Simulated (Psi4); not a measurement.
# BNH5Cl (SMILES [NH3+][BH2-]Cl): M06-L/aug-cc-pVDZ

Aim: the energy change on altering one bond length of BNH5Cl at M06-L/aug-cc-pVDZ, from 2 runs. 

The results are computed with Psi4 1.11.

2 further runs of the same task are left out: 1 that didn't finish, 1 set aside as unsound or not needed.

### 1 The system as given

The species is BNH5Cl (8 atoms), meant as a singlet with charge 0. As SMILES, `[NH3+][BH2-]Cl`. Geometry: relaxed at GFN2-xTB.

Bond lengths: N1–B2 1.637 Å, B2–Cl3 1.841 Å, N1–H4 1.017 Å, N1–H5 1.017 Å, N1–H6 1.016 Å, B2–H7 1.184 Å, B2–H8 1.184 Å. Some angles: N1–B2–Cl3 101.1°, N1–B2–H7 108.0°, N1–B2–H8 108.1°, Cl3–B2–H7 111.1°, Cl3–B2–H8 111.1°, B2–N1–H4 107.4°, B2–N1–H5 107.3°, B2–N1–H6 112.2°, H7–B2–H8 116.3°, H4–N1–H5 108.4°.

### 2 A single-point energy at M06-L/aug-cc-pVDZ

Input file bclh5n.json:

```json
{
 "schema_name": "qcschema_input",
 "schema_version": 1,
 "molecule": {
  "schema_name": "qcschema_molecule",
  "schema_version": 2,
  "symbols": ["N", "B", "Cl", "H", "H", "H", "H", "H"],
  "geometry": [-0.77112164, 1.14360556, -0.77667744, 0.54444899, -0.95752423, 1.07321326, 2.53903602, -2.68726614, -1.19217152, -1.71275327, 0.18827341, -2.15309725, 0.64507691, 2.15158547, -1.59634614, -1.96548524, 2.30482337, 0.17806889, 1.79185721, 0.12886042, 2.57841791, -1.07107787, -2.27235787, 1.88863008],
  "molecular_charge": 0,
  "molecular_multiplicity": 1,
  "fix_symmetry": "c1"
 },
 "driver": "energy",
 "model": {
  "method": "m06-l",
  "basis": "aug-cc-pVDZ"
 },
 "keywords": {
  "puream": true,
  "e_convergence": 1e-09,
  "d_convergence": 1e-08,
  "scf_type": "pk",
  "dft_radial_points": 99,
  "dft_spherical_points": 590,
  "scf_properties": ["WIBERG_LOWDIN_INDICES", "QUADRUPOLE", "MULLIKEN_CHARGES"]
 }
}
```

Launch:

```console
$ psi4 --qcschema bclh5n.json -n 1 --memory 1600MB
```

stdout, cut to the lines that bear on the results:

```text
[...]
  Running in c1 symmetry.
[...]
  Nuclear repulsion =   99.933964209433810
[...]
  Multiplicity = 1
[...]
  Nalpha       = 17
  Nbeta        = 17
[...]
    Number of basis functions: 118
[...]
   @RKS iter   1:  -542.51934503002940   -1.74778e-01   7.05439e-03 DIIS/ADIIS
[...]
   @RKS iter  12:  -542.87154270391170   -2.55795e-11   5.39154e-09 DIIS
[...]
    Orbital Energies [Eh]
    ---------------------
    Doubly Occupied:
       1A   -101.136117     2A    -14.277595     3A     -9.358600
       4A     -7.063475     5A     -7.057493     6A     -7.056844
       7A     -6.641176     8A     -0.938925     9A     -0.746563
      10A     -0.535732    11A     -0.530912    12A     -0.491872
      13A     -0.364363    14A     -0.309264    15A     -0.307231
      16A     -0.251721    17A     -0.227158
[...]
  @RKS Final Energy:  -542.87154270391170
   => Energetics <=
    Nuclear Repulsion Energy =             99.9339642094338103
    One-Electron Energy =                -944.8359638879850309
    Two-Electron Energy =                 343.1913420675119823
    DFT Exchange-Correlation Energy =     -41.1608850928725332
    Empirical Dispersion Energy =           0.0000000000000000
    VV10 Nonlocal Energy =                  0.0000000000000000
    Total Energy =                       -542.8715427039117003
[...]
 Multipole Moments:
 ------------------------------------------------------------------------------------
     Multipole            Electronic (a.u.)      Nuclear  (a.u.)        Total (a.u.)
 ------------------------------------------------------------------------------------
 L = 1.  Multiply by 2.5417464519 to convert [e a0] to [Debye]
 Dipole X            :          3.1785182           -4.5216115           -1.3430933
 Dipole Y            :         -3.2233523            4.9940650            1.7707127
 Dipole Z            :         -1.9801796            1.3944597           -0.5857199
 Magnitude           :                                                    2.2983453
 L = 2.  Multiply by 1.3450342976 to convert [e a0^2] to [Debye ang]
 Quadrupole XX       :       -102.5739265           84.5464873          -18.0274391
 Quadrupole XY       :         78.4022524          -81.3628609           -2.9606085
[...]
  Mulliken Charges: (a.u.)
   Center  Symbol    Alpha    Beta     Spin     Total
       1     N     3.50706  3.50706  0.00000 -0.01412
       2     B     2.53572  2.53572  0.00000 -0.07143
       3    CL     8.76349  8.76349  0.00000 -0.52698
       4     H     0.45526  0.45526  0.00000  0.08947
       5     H     0.45552  0.45552  0.00000  0.08896
       6     H     0.47639  0.47639  0.00000  0.04723
       7     H     0.40311  0.40311  0.00000  0.19377
       8     H     0.40345  0.40345  0.00000  0.19310
   Total alpha = 17.00000, Total beta = 17.00000, Total charge = -0.00000
[...]
```

The result, in JSON:

```text
{
 "driver": "energy",
 "model": {
  "method": "m06-l",
  "basis": "aug-cc-pVDZ"
 },
 "success": true,
 "return_result": -542.8715427039117,
 "properties": {
  "calcinfo_nbasis": 118,
  "calcinfo_nmo": 118,
  "calcinfo_nalpha": 17,
  "calcinfo_nbeta": 17,
  "calcinfo_natom": 8,
  "nuclear_repulsion_energy": 99.93396420943381,
  "return_energy": -542.8715427039117,
  "scf_one_electron_energy": -944.835963887985,
  "scf_two_electron_energy": 343.191342067512,
  "scf_xc_energy": -41.16088509287253,
  "scf_dipole_moment": [-1.3430933238400549, 1.7707127148842465, -0.585719901508357],
  "scf_total_energy": -542.8715427039117,
  "scf_iterations": 12
 }
}
```

It took 92 s on 1 thread of Intel Xeon Platinum 8259CL at 2.50GHz (Skylake/Cascade Lake), shared host; peak memory 0.8 GiB.

### 3 The distorted shape: energy and gradient at M06-L/aug-cc-pVDZ

Input file bclh5n_ase.py:

```python
import numpy as np
from ase.calculators.psi4 import Psi4
from ase import Atoms

atoms = Atoms(['N', 'B', 'Cl', 'H', 'H', 'H', 'H', 'H'], positions=[
    [-0.507060, 0.518949, -0.530460],
    [0.189110, -0.592921, 0.448460],
    [1.244600, -1.508261, -0.750330],
    [-1.005350, 0.013409, -1.258830],
    [0.242360, 1.052349, -0.964210],
    [-1.139090, 1.133439, -0.025230],
    [0.948210, 0.068190, 1.364440],
    [-0.665790, -1.288701, 0.879960],
])
calc = Psi4(atoms=atoms, method='m06-l', basis='aug-cc-pVDZ', memory='1600MB', num_threads=1, charge=0, multiplicity=1, label='calc')
calc.psi4.set_options({'puream': True, 'e_convergence': 1e-09, 'd_convergence': 1e-08, 'scf_type': 'pk', 'dft_radial_points': 99, 'dft_spherical_points': 590})
atoms.calc = calc

forces = atoms.get_forces()
print(f'energy: {atoms.get_potential_energy():.6f} eV')
print('forces / eV A^-1')
print(np.round(forces, 5))
```

Launch:

```console
$ python bclh5n_ase.py
```

calc.dat, cut to the lines that bear on the results:

```text
[...]
  Running in c1 symmetry.
[...]
  Nuclear repulsion =   99.333830379662132
[...]
  Multiplicity = 1
[...]
  Nalpha       = 17
  Nbeta        = 17
[...]
    Number of basis functions: 118
[...]
   @RKS iter   1:  -542.52306270893791   -2.00567e-01   6.97599e-03 DIIS/ADIIS
[...]
   @RKS iter  12:  -542.86413100328389   -3.31966e-11   6.36037e-09 DIIS
[...]
  @RKS Final Energy:  -542.86413100328389
   => Energetics <=
    Nuclear Repulsion Energy =             99.3338303796621318
    One-Electron Energy =                -943.5602323738530686
    Two-Electron Energy =                 342.4742631181811134
    DFT Exchange-Correlation Energy =     -41.1119921272740072
    Empirical Dispersion Energy =           0.0000000000000000
    VV10 Nonlocal Energy =                  0.0000000000000000
    Total Energy =                       -542.8641310032838874
[...]
 Multipole Moments:
 ------------------------------------------------------------------------------------
     Multipole            Electronic (a.u.)      Nuclear  (a.u.)        Total (a.u.)
 ------------------------------------------------------------------------------------
 L = 1.  Multiply by 2.5417464519 to convert [e a0] to [Debye]
 Dipole X            :          3.0415496           -4.4331222           -1.3915727
 Dipole Y            :         -3.3766316            5.0711320            1.6945003
 Dipole Z            :         -2.1977469            1.5012367           -0.6965102
 Magnitude           :                                                    2.3006374
[...]
  -Total Gradient:
     Atom            X                  Y                   Z
    ------   -----------------  -----------------  -----------------
       1       -0.005235616042     0.006311987276    -0.009844527866
       2       -0.029421726424    -0.026160287083    -0.027140867839
       3       -0.007334975126     0.006082095496     0.005247331509
       4        0.001807182057    -0.003210891896     0.001635053280
       5        0.002802342428    -0.003024260930     0.001645413534
       6        0.001083926373    -0.002428567400     0.002424314457
       7        0.028056778457     0.019540152470     0.031365812768
       8        0.008242514318     0.002884783246    -0.005261951247
[...]
```

Standard output:

```text
energy: -14772.085428 eV
forces / eV A^-1
[[ 0.26923 -0.32458  0.50623]
 [ 1.51293  1.34522  1.39564]
 [ 0.37718 -0.31275 -0.26983]
 [-0.09293  0.16511 -0.08408]
 [-0.1441   0.15551 -0.08461]
 [-0.05574  0.12488 -0.12466]
 [-1.44274 -1.0048  -1.61289]
 [-0.42385 -0.14834  0.27058]]
```

It took 2.1 min on 1 thread of Intel Xeon Platinum 8259CL at 2.50GHz (Skylake/Cascade Lake), shared host; peak memory 0.84 GiB.

### 4 Summary of results

Level: M06-L/aug-cc-pVDZ.

```
                                                         quantity          value
                                        first shape: total energy  -542.87154 Eh
                                       first shape: dipole moment         5.84 D
                                         first shape: HOMO energy       -6.18 eV
                                         first shape: LUMO energy       -1.07 eV
                                       first shape: HOMO–LUMO gap        5.11 eV
                                    distorted shape: total energy  -542.86413 Eh
                                   distorted shape: dipole moment         5.85 D
                                     distorted shape: HOMO energy       -6.15 eV
                                     distorted shape: LUMO energy       -1.09 eV
                                   distorted shape: HOMO–LUMO gap        5.06 eV
                        distorted shape: largest force on an atom     2.459 eV/Å
energy change with the B2–H7 bond stretched from 1.184 to 1.361 Å       0.202 eV
```

**Reading.** With the B2–H7 bond stretched from 1.184 to 1.361 Å the energy rises by 0.20 eV (4.7 kcal/mol). The first shape isn't relaxed at this level, so the change isn't measured from a minimum. Mulliken charges (first shape) run from -0.53 on Cl3 to +0.19 on H7; in a basis this large or diffuse they mean little.
